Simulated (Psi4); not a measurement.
# B3LYP/6-31G(d) (Cartesian functions) run of C4H5N (3-butenenitrile), part 2 of 2

Psi4 1.11. The steps go on from the part before.

### 3 The distorted shape: a single-point energy at B3LYP/6-31G(d) (Cartesian functions)

Input file c4h5n.json:

```json
{
 "schema_name": "qcschema_input",
 "schema_version": 1,
 "molecule": {
  "schema_name": "qcschema_molecule",
  "schema_version": 2,
  "symbols": ["C", "C", "C", "C", "N", "H", "H", "H", "H", "H"],
  "geometry": [-2.16387058, -1.76083546, -0.96534391, -0.65530222, -1.85229821, 1.02472667, 1.33079994, 0.0665297, 1.68197341, 1.50484372, 2.14239385, -0.10684134, 1.62257365, 3.77077085, -1.53849785, -2.03882552, 0.23300323, -2.73046528, -3.54941778, -3.22953061, -1.2986916, -0.79041764, -3.4103774, 2.35471591, 0.96211437, 0.85700214, 3.56055015, 3.18745586, -0.84337343, 1.8034828],
  "molecular_charge": 0,
  "molecular_multiplicity": 1,
  "fix_symmetry": "c1"
 },
 "driver": "energy",
 "model": {
  "method": "b3lyp",
  "basis": "6-31G*"
 },
 "keywords": {
  "reference": "rks",
  "puream": false,
  "e_convergence": 1e-09,
  "d_convergence": 1e-08,
  "scf_type": "pk",
  "dft_radial_points": 99,
  "dft_spherical_points": 590,
  "scf_properties": ["LOWDIN_CHARGES", "MAYER_INDICES", "DIPOLE"]
 }
}
```

Started as:

```
$ psi4 --qcschema c4h5n.json -n 1 --memory 1600MB
```

stdout:

```text
Psi4 1.11 release

   => Loading Basis Set <=

    Name: 6-31G*
    Role: ORBITAL
    Keyword: BASIS

         ---------------------------------------------------------
                                   SCF
                              RKS Reference
                        1 Threads,   1525 MiB Core
         ---------------------------------------------------------

  ==> Geometry <==

    Molecular point group: c1
    Full point group: C1

    Geometry (in Bohr), charge = 0, multiplicity = 1:

       Center              X                  Y                   Z               Mass
    ------------   -----------------  -----------------  -----------------  -----------------
         C           -2.472215712756    -2.200984478562    -0.992027728389    12.000000000000
         C           -0.963647352756    -2.292447228562     0.998042851611    12.000000000000
         C            1.022454807244    -0.373619318562     1.655289591611    12.000000000000
         C            1.196498587244     1.702244831438    -0.133525158389    12.000000000000
         N            1.314228517244     3.330621831438    -1.565181668389    14.003074004430
         H           -2.347170652756    -0.207145788562    -2.757149098389     1.007825032230
         H           -3.857762912756    -3.669679628562    -1.325375418389     1.007825032230
         H           -1.098762772756    -3.850526418562     2.328032091611     1.007825032230
         H            0.653769237244     0.416853121438     3.533866331611     1.007825032230
         H            2.879110727244    -1.283522448562     1.776798981611     1.007825032230

  Running in c1 symmetry.

  Rotational constants: A =      0.37840  B =      0.12527  C =      0.09576 [cm^-1]
  Rotational constants: A =  11344.09830  B =   3755.48854  C =   2870.88789 [MHz]
  Nuclear repulsion =  142.502457293648035

  Charge       = 0
  Multiplicity = 1
  Electrons    = 36
  Nalpha       = 18
  Nbeta        = 18

  ==> Algorithm <==

  SCF Algorithm Type is PK.
  DIIS enabled.
  MOM disabled.
  Fractional occupation disabled.
  Guess Type is SAD.
  Energy threshold   = 1.00e-09
  Density threshold  = 1.00e-08
  Integral threshold = 1.00e-12

  ==> Primary Basis <==

  Basis Set: 6-31G*
    Blend: 6-31G*
    Number of shells: 40
    Number of basis functions: 85
    Number of Cartesian functions: 85
    Spherical Harmonics?: false
    Max angular momentum: 2

  ==> DFT Potential <==

   => LibXC <=

    Version 7.1.2

   => Composite Functional: B3LYP <=

    B3LYP Hyb-GGA Exchange-Correlation Functional

    Deriv               =              1
    GGA                 =           TRUE
    Meta                =          FALSE

    Exchange Hybrid     =           TRUE
    MP2 Hybrid          =          FALSE

   => Exchange Functionals <=

    0.0800   Slater exchange
    0.7200         Becke 88

   => Exact (HF) Exchange <=

    0.2000               HF

   => Correlation Functionals <=

    0.1900   Vosko, Wilk & Nusair (VWN5_RPA)
    0.8100   Lee, Yang & Parr

   => LibXC Density Thresholds  <==

    XC_HYB_GGA_XC_B3LYP:  1.00E-15

   => Molecular Quadrature <=

    Radial Scheme          =       TREUTLER
    Pruning Scheme         =           NONE
    Nuclear Scheme         =       TREUTLER

    Blocking Scheme        =         OCTREE
    BS radius alpha        =              1
    Pruning alpha          =              1
    Radial Points          =             99
    Spherical Points       =            590
    Total Points           =         546039
    Total Blocks           =           3912
    Max Points             =            256
    Max Functions          =             84
    Weights Tolerance      =       1.00E-15

  ==> Integral Setup <==

  Using in-core PK algorithm.
   Calculation information:
      Number of atoms:                  10
      Number of AO shells:              40
      Number of primitives:             95
      Number of atomic orbitals:        85
      Number of basis functions:        85

      Integral cutoff                 1.00e-12
      Number of threads:                 1

  Performing in-core PK
  Using 13362680 doubles for integral storage.
  We computed 315217 shell quartets total.
  Whereas there are 336610 unique shell quartets.

  ==> DiskJK: Disk-Based J/K Matrices <==

    J tasked:                  Yes
    K tasked:                  Yes
    wK tasked:                  No
    Memory [MiB]:              398
    Schwarz Cutoff:          1E-12

  Cached 50.0% of DFT collocation blocks in 0.562 [GiB].

  Minimum eigenvalue in the overlap matrix is 1.2394601119E-03.
  Reciprocal condition number of the overlap matrix is 1.7883564639E-04.
    Using symmetric orthogonalization.

  ==> Pre-Iterations <==

  SCF Guess: Superposition of Atomic Densities via on-the-fly atomic UHF (no occupation information).

   -------------------------
    Irrep   Nso     Nmo
   -------------------------
     A         85      85
   -------------------------
    Total      85      85
   -------------------------

  ==> Iterations <==

                        Total Energy        Delta E     RMS |[F,P]|

   @RKS iter SAD:  -209.27314910882336   -2.09273e+02   0.00000e+00
   @RKS iter   1:  -209.78270294916317   -5.09554e-01   9.18194e-03 ADIIS/DIIS
   @RKS iter   2:  -209.59369668902724    1.89006e-01   1.17092e-02 ADIIS/DIIS
   @RKS iter   3:  -210.05191342512072   -4.58217e-01   3.92805e-03 ADIIS/DIIS
   @RKS iter   4:  -210.10133407005600   -4.94206e-02   8.54931e-04 ADIIS/DIIS
   @RKS iter   5:  -210.10365668355647   -2.32261e-03   2.02786e-04 ADIIS/DIIS
   @RKS iter   6:  -210.10381097680656   -1.54293e-04   3.89162e-05 DIIS
   @RKS iter   7:  -210.10381541157736   -4.43477e-06   1.68103e-05 DIIS
   @RKS iter   8:  -210.10381628696865   -8.75391e-07   5.87812e-06 DIIS
   @RKS iter   9:  -210.10381640756995   -1.20601e-07   1.38727e-06 DIIS
   @RKS iter  10:  -210.10381641360701   -6.03706e-09   2.28227e-07 DIIS
   @RKS iter  11:  -210.10381641380843   -2.01425e-10   2.96764e-08 DIIS
   @RKS iter  12:  -210.10381641381173   -3.29692e-12   4.57060e-09 DIIS
  Energy and wave function converged.

  ==> Post-Iterations <==

   Electrons on quadrature grid:
      Ntotal   =   35.9999994053 ; deviation = -5.947e-07

    Orbital Energies [Eh]
    ---------------------

    Doubly Occupied:

       1A    -14.331854     2A    -10.244556     3A    -10.227531
       4A    -10.219517     5A    -10.215719     6A     -0.909648
       7A     -0.826271     8A     -0.732113     9A     -0.586388
      10A     -0.515682    11A     -0.475626    12A     -0.466927
      13A     -0.424155    14A     -0.360117    15A     -0.348380
      16A     -0.331272    17A     -0.329489    18A     -0.278827

    Virtual:

      19A      0.005835    20A      0.034215    21A      0.040760
      22A      0.051315    23A      0.096508    24A      0.126344
      25A      0.165802    26A      0.180453    27A      0.183395
      28A      0.293079    29A      0.310931    30A      0.366139
      31A      0.508268    32A      0.526586    33A      0.542941
      34A      0.581494    35A      0.590478    36A      0.605326
      37A      0.632311    38A      0.666891    39A      0.689550
      40A      0.696601    41A      0.745064    42A      0.748188
      43A      0.795215    44A      0.812210    45A      0.868492
      46A      0.873780    47A      0.881557    48A      0.909829
      49A      0.929114    50A      0.946947    51A      1.099578
      52A      1.121969    53A      1.207645    54A      1.320272
      55A      1.473385    56A      1.491609    57A      1.518065
      58A      1.526719    59A      1.557576    60A      1.667968
      61A      1.704536    62A      1.752678    63A      1.855333
      64A      1.903260    65A      1.947795    66A      1.957144
      67A      1.988572    68A      2.018316    69A      2.062001
      70A      2.116427    71A      2.261524    72A      2.286888
      73A      2.423964    74A      2.467860    75A      2.648160
      76A      2.702873    77A      2.773256    78A      2.800789
      79A      2.967843    80A      3.243231    81A      4.035516
      82A      4.086369    83A      4.151024    84A      4.289365
      85A      4.666919

    Final Occupation by Irrep:
              A
    DOCC [    18 ]
    NA   [    18 ]
    NB   [    18 ]

  @RKS Final Energy:  -210.10381641381173

   => Energetics <=

    Nuclear Repulsion Energy =            142.5024572936480354
    One-Electron Energy =                -563.9270817547480874
    Two-Electron Energy =                 235.8386167725212772
    DFT Exchange-Correlation Energy =     -24.5178087252329675
    Empirical Dispersion Energy =           0.0000000000000000
    VV10 Nonlocal Energy =                  0.0000000000000000
    Total Energy =                       -210.1038164138117281

Computation Completed

Properties will be evaluated at   0.000000,   0.000000,   0.000000 [a0]

Properties computed using the SCF density matrix

 Multipole Moments:

 ------------------------------------------------------------------------------------
     Multipole            Electronic (a.u.)      Nuclear  (a.u.)        Total (a.u.)
 ------------------------------------------------------------------------------------

 L = 1.  Multiply by 2.5417464519 to convert [e a0] to [Debye]
 Dipole X            :          1.7654748           -1.8726748           -0.1071999
 Dipole Y            :          3.1225425           -4.2685055           -1.1459631
 Dipole Z            :         -0.7919468            1.7665785            0.9746318
 Magnitude           :                                                    1.5081877

 ------------------------------------------------------------------------------------
  Lowdin Charges: (a.u.)
   Center  Symbol    Alpha    Beta     Spin     Total
       1     C     3.13805  3.13805  0.00000 -0.27610
       2     C     3.07669  3.07669  0.00000 -0.15338
       3     C     3.12995  3.12995  0.00000 -0.25990
       4     C     3.00506  3.00506  0.00000 -0.01012
       5     N     3.56183  3.56183  0.00000 -0.12365
       6     H     0.43562  0.43562  0.00000  0.12876
       7     H     0.41722  0.41722  0.00000  0.16555
       8     H     0.42024  0.42024  0.00000  0.15951
       9     H     0.40767  0.40767  0.00000  0.18466
      10     H     0.40767  0.40767  0.00000  0.18466

  Total alpha = 18.00000, Total beta = 18.00000, Total charge =  0.00000

  Mayer Bond Indices:

  Irrep: 1 Size: 10 x 10

                 1                   2                   3                   4                   5

    1     0.00000000000000     1.98137057079407     0.00395701391595     0.00571311480890     0.00793821720055
    2     1.98137057079407     0.00000000000000     0.99058713502043    -0.00394749604190     0.01935260108833
    3     0.00395701391595     0.99058713502043     0.00000000000000     1.02923823687896    -0.02562218798039
    4     0.00571311480890    -0.00394749604190     1.02923823687896     0.00000000000000     2.80595184941762
    5     0.00793821720055     0.01935260108833    -0.02562218798039     2.80595184941762     0.00000000000000
    6     0.91721882754009     0.00403238535745     0.00455173423117     0.01572697371825     0.00720478812048
    7     0.92554416463840    -0.00198936656667     0.00931907751785     0.00123796603431     0.00003195708031
    8    -0.01148657037974     0.92215959811478    -0.00897848500767     0.00628503754408     0.00298037867899
    9     0.01794936799720    -0.01226328121487     0.90359447591560    -0.00628355098253     0.01738516507068
   10     0.01789748127342    -0.01223279876556     0.90365381002912    -0.00631718752720     0.01739340471794

                 6                   7                   8                   9                  10

    1     0.91721882754009     0.92554416463840    -0.01148657037974     0.01794936799720     0.01789748127342
    2     0.00403238535745    -0.00198936656667     0.92215959811478    -0.01226328121487    -0.01223279876556
    3     0.00455173423117     0.00931907751785    -0.00897848500767     0.90359447591560     0.90365381002912
    4     0.01572697371825     0.00123796603431     0.00628503754408    -0.00628355098253    -0.00631718752720
    5     0.00720478812048     0.00003195708031     0.00298037867899     0.01738516507068     0.01739340471794
    6     0.00000000000000     0.00322877860859     0.01946981770247     0.00031489097673     0.00031658576692
    7     0.00322877860859     0.00000000000000     0.00093719553370     0.00077065484741     0.00077848783947
    8     0.01946981770247     0.00093719553370     0.00000000000000     0.00014324737959     0.00014433049393
    9     0.00031489097673     0.00077065484741     0.00014324737959     0.00000000000000    -0.01289423459253
   10     0.00031658576692     0.00077848783947     0.00014433049393    -0.01289423459253     0.00000000000000

  Atomic Valences:

 #  #
 Irrep: 1
      1:    3.866102187788832
      2:    3.887069347786056
      3:    3.810300810521026
      4:    3.847604943850502
      5:    2.852616173394522
      6:    0.972064782022165
      7:    0.939858915533365
      8:    0.931654550060136
      9:    0.908716735397287
     10:    0.908739879235519

	total time  =         19 seconds =       0.32 minutes

    Psi4 run time: 0:00:19.17
```

The result, in JSON:

```text
{
 "driver": "energy",
 "model": {
  "method": "b3lyp",
  "basis": "6-31G*"
 },
 "success": true,
 "return_result": -210.10381641381173,
 "properties": {
  "calcinfo_nbasis": 85,
  "calcinfo_nmo": 85,
  "calcinfo_nalpha": 18,
  "calcinfo_nbeta": 18,
  "calcinfo_natom": 10,
  "nuclear_repulsion_energy": 142.50245729364804,
  "return_energy": -210.10381641381173,
  "scf_one_electron_energy": -563.9270817547481,
  "scf_two_electron_energy": 235.83861677252128,
  "scf_xc_energy": -24.517808725232968,
  "scf_dipole_moment": [-0.1071999483882653, -1.1459630504110896, 0.9746317616316097],
  "scf_total_energy": -210.10381641381173,
  "scf_iterations": 12
 }
}
```

Run time: 21 s. Hardware: 1 thread of Intel Xeon Platinum 8488C (Sapphire Rapids), shared host; peak memory 0.92 GiB.

### 4 What came out

This closing draws on all 2 parts.

At B3LYP/6-31G* (Cartesian functions):

| quantity | value |
| --- | --- |
| first shape: total energy | -210.14257 Eh |
| first shape: dipole moment | 3.70 D |
| first shape: HOMO energy | -7.55 eV |
| first shape: LUMO energy | 0.15 eV |
| first shape: HOMO–LUMO gap | 7.70 eV |
| first shape: largest force on an atom | 1.452 eV/Å |
| distorted shape: total energy | -210.10382 Eh |
| distorted shape: dipole moment | 3.83 D |
| distorted shape: HOMO energy | -7.59 eV |
| distorted shape: LUMO energy | 0.16 eV |
| distorted shape: HOMO–LUMO gap | 7.75 eV |
| energy change with the C1–H6 bond stretched from 1.085 to 1.411 Å | 1.055 eV |

**Reading.** With the C1–H6 bond stretched from 1.085 to 1.411 Å the energy rises by 1.05 eV (24 kcal/mol). The first shape isn't relaxed at this level, so the change isn't measured from a minimum. The largest force (first shape) is 1.45 eV/Å: the shape isn't a stationary point for this species at this level. Mulliken charges (first shape) run from -0.47 on N5 to +0.36 on C4.
